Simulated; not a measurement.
Input (B3LYP-D3(BJ)/def2-TZVP):

Input:
```yaml
crystal:
  periodic: [false, false, false]
  atoms:
    - {symbol: N, position_ang: [0.01897899, -0.01288529, 0.27831998]}
    - {symbol: H, position_ang: [0.01483478, 0.94293412, -0.05591176]}
    - {symbol: H, position_ang: [0.82734393, -0.47430336, -0.12080300]}
    - {symbol: H, position_ang: [-0.80716340, -0.46980574, -0.08778722]}
basis:
  gaussian:
    orbitals: def2-TZVP
hamiltonian:
  xc: b3lyp
  dispersion: d3bj
relax: {f_tol: 0.002, max_steps: 150}
```

End of the output:

```
relax step   2: F+E_penalty+E_count = -1539.80780590 eV  Δ(F+E_penalty+E_count) = -9.675e-5 eV  max|allowed force component| = 4.234e-2 eV/Å  Δτ_max = 0.0014 Å  (28 SCF iters, accepted)
these checks for a lower state are left out or cut short: starts, cluster_reference, orbital_swaps, neighbouring_geometries, increment
integrals: 0.00 GiB planned
287 factors; their error is unknown
mean field: 0.08 GiB planned
mean field -1539.77469351 eV, -56.5856762896 hartree, gradient 9.3e-6 eV, S^2 0.000000; 0 other end points of the search recorded, 0 dependent functions left out
the calculation of the forces begins
reference -1539.77483816 eV, -56.5856816055 hartree; 5, 5 occupied and 44, 44 virtual orbitals, 287 factors
relax step   3: F+E_penalty+E_count = -1539.80787001 eV  Δ(F+E_penalty+E_count) = -6.411e-5 eV  max|allowed force component| = 2.810e-3 eV/Å  Δτ_max = 0.0026 Å  (27 SCF iters, accepted)
these checks for a lower state are left out or cut short: starts, cluster_reference, orbital_swaps, neighbouring_geometries, increment
integrals: 0.00 GiB planned
287 factors; their error is unknown
mean field: 0.08 GiB planned
mean field evaluation 32: about -1539.7747 eV, gradient 5.5e-5 eV
mean field -1539.77469392 eV, -56.5856763050 hartree, gradient 9.3e-6 eV, S^2 0.000000; 0 other end points of the search recorded, 0 dependent functions left out
the calculation of the forces begins
reference -1539.77483858 eV, -56.5856816209 hartree; 5, 5 occupied and 44, 44 virtual orbitals, 287 factors
relax step   4: F+E_penalty+E_count = -1539.80787034 eV  Δ(F+E_penalty+E_count) = -3.301e-7 eV  max|allowed force component| = 2.153e-4 eV/Å  Δτ_max = 0.0001 Å  (27 SCF iters, accepted)
integrals: 0.00 GiB planned
287 factors; their error is unknown
mean field: 0.08 GiB planned
mean field -1539.77469392 eV, -56.5856763050 hartree, gradient 9.3e-6 eV, S^2 0.000000; 1 other end points of the search recorded, 0 dependent functions left out
the calculation of the forces begins
reference -1539.77483858 eV, -56.5856816209 hartree; 5, 5 occupied and 44, 44 virtual orbitals, 287 factors
Total energy: -1539.80801499 eV, -56.5869008315 hartree
Atom 0 at     0.019102    -0.013064     0.282341 Å, force     0.000016    -0.000068    -0.000154 eV/Å
Atom 1 at     0.014832     0.941929    -0.057300 Å, force    -0.000005    -0.000215     0.000024 eV/Å
Atom 2 at     0.826358    -0.473672    -0.122090 Å, force    -0.000139     0.000144     0.000072 eV/Å
Atom 3 at    -0.806298    -0.469252    -0.089133 Å, force     0.000128     0.000140     0.000058 eV/Å
Dipole moment:    -0.006996     0.011924    -0.348196 e Å
```
